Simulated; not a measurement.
in.yaml

```yaml
crystal:
  periodic: [false, false, false]
  atoms:
    - {symbol: Ga, position_ang: [0.000000, 0.000000, 0.000000]}
    - {symbol: As, position_ang: [0.000000, 0.000000, 2.585100]}
basis:
  gaussian: {orbitals: cc-pVDZ}
total_charge: 1
magnetization: {spin_polarized: false, initial_magnetization: 3}
hamiltonian: {pseudopotentials: {relativity: scalar}}
correlation: {active_space: {window: {electrons: 3, orbitals: 5}, fixed_orbitals: true, states: [{multiplicity: 4, weights: [1, 0.5]}], root: 1}}
output: {forces: true}
```

```sh
$ dft run in.yaml --threads 1 --pin off --events-out ev --progress --plain --max-ram 2393MiB
```

The program prints:

```
1048 factors; integrals over basis functions are off by at most 1.4e-7 eV
mean field evaluation 1: about -114058.3718 eV, gradient 7.7e0 eV
mean field evaluation 2: about -114058.4038 eV, gradient 7.7e0 eV
mean field evaluation 4: about -114059.0031 eV, gradient 9.5e-1 eV
mean field evaluation 8: about -114059.0335 eV, gradient 2.3e-1 eV
mean field -114059.03643156 eV, -4191.5922768683 hartree, gradient 9.6e-6 eV, S^2 3.750000; 0 other end points of the search recorded, 0 dependent functions left out
reference -114059.03643156 eV, -4191.5922768683 hartree; 33, 30 occupied and 21, 24 virtual orbitals, 1048 factors
state -114059.04020877 eV, -4191.5924156781 hartree
state -114053.85151154 eV, -4191.4017345718 hartree
the calculation of the forces begins
mean field evaluation 16: about -114059.0011 eV, gradient 3.5e-1 eV
Total energy: -114053.85151154 eV, -4191.4017345718 hartree
Relativity: scalar
Atom 0 at     0.000000     0.000000     0.000000 Å, force     0.000000    -0.000000     0.933198 eV/Å
Atom 1 at     0.000000     0.000000     2.585100 Å, force    -0.000000     0.000000    -0.933198 eV/Å
Dipole moment:    -0.000000    -0.000000     0.012629 e Å
```

Natural occupations, averaged over the states: 0.9999 0.9985 0.6667 0.3335 0.0015.

Forces (eV/Å):
```
Ga   0.000  0.000  0.933
As   0.000  0.000 -0.933
```

Ran on 1 thread of Arm Neoverse V2, shared host: 4.4 s wall, 0.19 GiB peak host memory.
